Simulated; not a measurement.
Stretching the Na1–Cl2 bond in NaCl (multiplicity 1 held). Energies count from the point at 2.363 Å.


Restricted levels (R-, RO-) in cc, def2 and unpolarised 6-31G sets keep to the state of the molecule at rest. U- levels take the lowest unrestricted solution at each point, which mixes spins at long bonds. Full CI gives the lowest state of the spin. Curves can end on different states.

Correlated levels freeze the cores.

Codes used: the program with Gaussian orbitals. Values without a source in brackets are computed.

The comparison value is 79.79 kcal/mol (FCI/6-31G). Full CI is exact for the correlated electrons in its own basis alone.

Order these levels by the size of their error in the energy at R = 9.452 Å, against full CI in the same basis, smallest first: R-HF/6-31G, U-HF/6-31G, R-MP2/6-31G, U-MP2/6-31G. Give each level's value less the comparison value.

U-MP2/6-31G (-0.92 kcal/mol), U-HF/6-31G (-12.93 kcal/mol), R-HF/6-31G (14.98 kcal/mol), R-MP2/6-31G (16.54 kcal/mol)

Doubts at one or more of the structures used: a restricted determinant that unrestricted orbitals would lower (R-HF/6-31G, R-MP2/6-31G); a spin-contaminated determinant (U-HF/6-31G, U-MP2/6-31G).
